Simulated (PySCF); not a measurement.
# H2O: NMR shifts at several levels of theory

Aim: compute the NMR shifts of H2O (`O`) at several levels, and see how far they spread and what each costs.

The runs use PySCF 2.14.0, with density-fitted response routines of our own; the level of theory stands in each step. All values are computed, except where a source is named. Atoms are numbered from 0 throughout.

### 1 The molecule as given

3 atoms, charge 0, multiplicity 1; geometry from: GFN2-xTB.

Bonds of the start (Å): O0–H1 0.96, O0–H2 0.96.

### 2 NMR shieldings: X3LYP/3-21G

What the job is given:

```
{"job": {"kind": "nmr", "xc": "X3LYP", "basis": "3-21G", "pop": false}, "charge": 0, "multiplicity": 1}
O      0.004291     0.378521    -0.002555
H     -0.768585    -0.189524    -0.011120
H      0.775774    -0.191535     0.001121
```

Method: GIAO X3LYP/3-21G NMR shielding, non-relativistic, gas phase.

Run with:

```sh
OMP_NUM_THREADS=1 python probes_run.py task.json out
```

One launch serves the whole session: the jobs run in the order shown.

What it wrote:

```text
coarse grid: 2328 points
cycle   1  E = -75.8491267093  dE =  1.777e-03  |g| = 6.737e-01  |ddm| = 1.207e+00
cycle   2  E = -75.8171517851  dE =  3.197e-02  |g| = 8.146e-01  |ddm| = 9.612e-01
cycle   3  E = -75.9286591976  dE = -1.115e-01  |g| = 5.305e-03  |ddm| = 5.341e-01
cycle   4  E = -75.9286671089  dE = -7.911e-06  |g| = 9.238e-04  |ddm| = 6.949e-03
final grid: 21952 points
cycle   5  E = -75.9415062575  dE = -6.233e-06  |g| = 2.175e-03  |ddm| = 4.461e-03
cycle   6  E = -75.9415059193  dE =  3.382e-07  |g| = 2.688e-03  |ddm| = 2.882e-03
cycle   7  E = -75.9415070601  dE = -1.141e-06  |g| = 2.993e-05  |ddm| = 1.484e-03
cycle   8  E = -75.9415070603  dE = -2.096e-10  |g| = 2.770e-06  |ddm| = 2.358e-05
converged SCF energy = -75.9415070603

GIAO shielding tensors (ppm)
atom      isotropic    diamagn.    paramagn.     s11        s22        s33       span
  0 O      328.299     384.742     -56.444    311.474    330.769    342.653     31.178
  1 H       33.134      30.226       2.908     26.725     28.628     44.050     17.324
  2 H       33.133      30.224       2.909     26.724     28.628     44.048     17.324
```

Wall time 0.3 s (1 thread, shared host).

Shifts follow as δ = σ(reference) − σ, with reference shieldings (ppm) from runs at the same level and on the same kind of geometry: ¹H TMS 33.34, ¹⁷O H2O 328.3. The references are single molecules in the gas phase, so shifts against H2O, NH3, PH3, H3PO4 or CFCl3 are not on the usual liquid scales and can be off by tens of ppm. This molecule is itself the reference for ¹⁷O, where its shift is zero by definition. Atoms listed in one row are averaged.

| atoms | environment | σ (ppm) | δ (ppm) |
| --- | --- | --- | --- |
| H1, H2 | hydrogen on an oxygen | 33.13 | 0.21 |
| O0 | oxygen bonded to 2 H | 328.3 | 0.0 |

### 3 Shielding tensors: PW91/3-21G

What the job is given:

```
{"job": {"kind": "nmr", "xc": "PW91", "basis": "3-21G", "pop": false}, "charge": 0, "multiplicity": 1}
O      0.004291     0.378521    -0.002555
H     -0.768585    -0.189524    -0.011120
H      0.775774    -0.191535     0.001121
```

Method: GIAO PW91/3-21G NMR shielding, non-relativistic, gas phase.

What it wrote:

```text
coarse grid: 2328 points
cycle   1  E = -75.8275257247  dE =  5.072e-02  |g| = 7.495e-01  |ddm| = 1.225e+00
cycle   2  E = -75.6856750360  dE =  1.419e-01  |g| = 1.135e+00  |ddm| = 1.402e+00
cycle   3  E = -75.9247772143  dE = -2.391e-01  |g| = 3.017e-02  |ddm| = 9.812e-01
cycle   4  E = -75.9249929388  dE = -2.157e-04  |g| = 4.030e-03  |ddm| = 3.891e-02
cycle   5  E = -75.9249963650  dE = -3.426e-06  |g| = 1.408e-04  |ddm| = 3.594e-03
final grid: 21952 points
cycle   6  E = -75.9399876481  dE = -1.020e-05  |g| = 2.062e-03  |ddm| = 5.413e-03
cycle   7  E = -75.9399866608  dE =  9.873e-07  |g| = 3.271e-03  |ddm| = 3.607e-03
cycle   8  E = -75.9399884731  dE = -1.812e-06  |g| = 6.625e-05  |ddm| = 2.061e-03
cycle   9  E = -75.9399884744  dE = -1.332e-09  |g| = 7.398e-06  |ddm| = 9.172e-05
cycle  10  E = -75.9399884744  dE = -1.243e-11  |g| = 7.725e-08  |ddm| = 7.688e-06
converged SCF energy = -75.9399884744

GIAO shielding tensors (ppm)
atom      isotropic    diamagn.    paramagn.     s11        s22        s33       span
  0 O      325.515     384.237     -58.721    308.737    329.650    338.159     29.421
  1 H       33.229      30.253       2.976     26.861     28.878     43.948     17.087
  2 H       33.228      30.252       2.977     26.861     28.878     43.946     17.086
```

It took 0.2 s on 1 thread, shared host.

This run: δ O0 0.0, H1 -0.09 ppm (means over like atoms).

### 4 NMR shieldings: HF/6-311G**

What the job is given:

```
{"job": {"kind": "nmr", "xc": "HF", "basis": "6-311G**", "pop": false}, "charge": 0, "multiplicity": 1}
O      0.004291     0.378521    -0.002555
H     -0.768585    -0.189524    -0.011120
H      0.775774    -0.191535     0.001121
```

Method: GIAO HF/6-311G** NMR shielding, non-relativistic, gas phase.

What it wrote:

```text
final grid: 21952 points
cycle   1  E = -76.0090069846  dE = -1.387e-01  |g| = 4.447e-01  |ddm| = 9.486e-01
cycle   2  E = -76.0370573699  dE = -2.805e-02  |g| = 2.421e-01  |ddm| = 3.571e-01
cycle   3  E = -76.0459589867  dE = -8.902e-03  |g| = 2.470e-02  |ddm| = 1.141e-01
cycle   4  E = -76.0461221566  dE = -1.632e-04  |g| = 6.140e-03  |ddm| = 2.111e-02
cycle   5  E = -76.0461377054  dE = -1.555e-05  |g| = 1.009e-03  |ddm| = 8.805e-03
cycle   6  E = -76.0461382411  dE = -5.357e-07  |g| = 1.731e-04  |ddm| = 1.511e-03
cycle   7  E = -76.0461382567  dE = -1.555e-08  |g| = 1.975e-05  |ddm| = 2.509e-04
cycle   8  E = -76.0461382568  dE = -1.619e-10  |g| = 2.328e-06  |ddm| = 3.722e-05
converged SCF energy = -76.0461382568

GIAO shielding tensors (ppm)
atom      isotropic    diamagn.    paramagn.     s11        s22        s33       span
  0 O      342.183     382.874     -40.691    320.346    342.171    364.032     43.686
  1 H       31.221      30.477       0.744     23.969     25.373     44.321     20.351
  2 H       31.220      30.474       0.746     23.968     25.373     44.319     20.350
```

It took 0.1 s on 1 thread, shared host.

Key values: δ O0 0.0, H1 1.28 ppm (means over like atoms).

### 5 Nuclear shieldings: LDA/6-311G**

What the job is given:

```
{"job": {"kind": "nmr", "xc": "LDA", "basis": "6-311G**", "pop": false}, "charge": 0, "multiplicity": 1}
O      0.004291     0.378521    -0.002555
H     -0.768585    -0.189524    -0.011120
H      0.775774    -0.191535     0.001121
```

With the program's defaults for keys left out, this is: GIAO LDA/6-311G** NMR shielding, non-relativistic, gas phase.

What it wrote:

```text
coarse grid: 2328 points
cycle   1  E = -75.7669028295  dE =  7.454e-02  |g| = 8.152e-01  |ddm| = 9.650e-01
cycle   2  E = -75.4975204404  dE =  2.694e-01  |g| = 1.455e+00  |ddm| = 1.224e+00
cycle   3  E = -75.8806226998  dE = -3.831e-01  |g| = 4.204e-02  |ddm| = 8.786e-01
cycle   4  E = -75.8809666325  dE = -3.439e-04  |g| = 8.102e-03  |ddm| = 2.491e-02
cycle   5  E = -75.8809759971  dE = -9.365e-06  |g| = 1.102e-03  |ddm| = 4.273e-03
final grid: 21952 points
cycle   6  E = -75.8837897681  dE = -1.051e-05  |g| = 3.501e-03  |ddm| = 7.152e-03
cycle   7  E = -75.8837855401  dE =  4.228e-06  |g| = 6.255e-03  |ddm| = 4.303e-03
cycle   8  E = -75.8837918449  dE = -6.305e-06  |g| = 1.831e-04  |ddm| = 2.881e-03
cycle   9  E = -75.8837918494  dE = -4.532e-09  |g| = 1.913e-05  |ddm| = 9.614e-05
cycle  10  E = -75.8837918495  dE = -5.899e-11  |g| = 2.794e-06  |ddm| = 1.328e-05
converged SCF energy = -75.8837918495

GIAO shielding tensors (ppm)
atom      isotropic    diamagn.    paramagn.     s11        s22        s33       span
  0 O      349.637     382.001     -32.365    326.379    360.145    362.386     36.007
  1 H       31.543      30.469       1.074     24.512     26.052     44.064     19.552
  2 H       31.541      30.466       1.076     24.512     26.051     44.062     19.550
```

Run time: 0.2 s. Hardware: 1 thread, shared host.

This run: δ O0 0.0, H1 0.09 ppm (means over like atoms).

### 6 NMR shieldings: PBE/6-311G**

What the job is given:

```
{"job": {"kind": "nmr", "xc": "PBE", "basis": "6-311G**", "pop": false}, "charge": 0, "multiplicity": 1}
O      0.004291     0.378521    -0.002555
H     -0.768585    -0.189524    -0.011120
H      0.775774    -0.191535     0.001121
```

With the program's defaults for keys left out, this is: GIAO PBE/6-311G** NMR shielding, non-relativistic, gas phase.

What it wrote:

```text
coarse grid: 2328 points
cycle   1  E = -76.2457530183  dE =  7.537e-02  |g| = 7.979e-01  |ddm| = 9.720e-01
cycle   2  E = -75.9972653727  dE =  2.485e-01  |g| = 1.397e+00  |ddm| = 1.226e+00
cycle   3  E = -76.3556743179  dE = -3.584e-01  |g| = 4.119e-02  |ddm| = 8.777e-01
cycle   4  E = -76.3560052067  dE = -3.309e-04  |g| = 7.351e-03  |ddm| = 2.409e-02
cycle   5  E = -76.3560129532  dE = -7.746e-06  |g| = 8.982e-04  |ddm| = 3.855e-03
final grid: 21952 points
cycle   6  E = -76.3598417363  dE = -2.008e-05  |g| = 4.370e-03  |ddm| = 8.875e-03
cycle   7  E = -76.3598378855  dE =  3.851e-06  |g| = 6.186e-03  |ddm| = 4.741e-03
cycle   8  E = -76.3598438384  dE = -5.953e-06  |g| = 8.311e-04  |ddm| = 3.312e-03
cycle   9  E = -76.3598439593  dE = -1.208e-07  |g| = 3.013e-05  |ddm| = 3.986e-04
cycle  10  E = -76.3598439594  dE = -1.246e-10  |g| = 3.747e-06  |ddm| = 1.608e-05
converged SCF energy = -76.3598439594

GIAO shielding tensors (ppm)
atom      isotropic    diamagn.    paramagn.     s11        s22        s33       span
  0 O      343.590     382.619     -39.029    319.033    354.863    356.873     37.840
  1 H       32.056      30.835       1.221     25.176     26.882     44.110     18.933
  2 H       32.055      30.832       1.223     25.176     26.882     44.108     18.932
```

It took 0.3 s on 1 thread, shared host.

In short: δ O0 0.0, H1 -0.03 ppm (means over like atoms).

### 7 NMR shieldings: BLYP/6-311G**

What the job is given:

```
{"job": {"kind": "nmr", "xc": "BLYP", "basis": "6-311G**", "pop": false}, "charge": 0, "multiplicity": 1}
O      0.004291     0.378521    -0.002555
H     -0.768585    -0.189524    -0.011120
H      0.775774    -0.191535     0.001121
```

With the program's defaults for keys left out, this is: GIAO BLYP/6-311G** NMR shielding, non-relativistic, gas phase.

What it wrote:

```text
coarse grid: 2328 points
cycle   1  E = -76.3020634868  dE =  8.961e-02  |g| = 8.462e-01  |ddm| = 9.677e-01
cycle   2  E = -75.9956327705  dE =  3.064e-01  |g| = 1.520e+00  |ddm| = 1.346e+00
cycle   3  E = -76.4236303502  dE = -4.280e-01  |g| = 4.930e-02  |ddm| = 9.946e-01
cycle   4  E = -76.4241207749  dE = -4.904e-04  |g| = 8.248e-03  |ddm| = 3.107e-02
cycle   5  E = -76.4241306147  dE = -9.840e-06  |g| = 1.074e-03  |ddm| = 4.100e-03
final grid: 21952 points
cycle   6  E = -76.4278709176  dE = -1.634e-05  |g| = 1.766e-03  |ddm| = 7.517e-03
cycle   7  E = -76.4278705465  dE =  3.711e-07  |g| = 2.205e-03  |ddm| = 1.667e-03
cycle   8  E = -76.4278713203  dE = -7.738e-07  |g| = 5.447e-04  |ddm| = 1.271e-03
cycle   9  E = -76.4278713631  dE = -4.286e-08  |g| = 3.516e-05  |ddm| = 2.713e-04
cycle  10  E = -76.4278713633  dE = -1.911e-10  |g| = 3.367e-06  |ddm| = 2.166e-05
converged SCF energy = -76.4278713633

GIAO shielding tensors (ppm)
atom      isotropic    diamagn.    paramagn.     s11        s22        s33       span
  0 O      342.777     382.645     -39.868    318.369    354.182    355.781     37.413
  1 H       32.166      30.842       1.324     25.349     27.120     44.031     18.682
  2 H       32.165      30.839       1.326     25.348     27.119     44.029     18.681
```

Run time: 0.3 s. Hardware: 1 thread, shared host.

Key values: δ O0 0.0, H1 0.07 ppm (means over like atoms).

(Continued in part 2 of 2.)
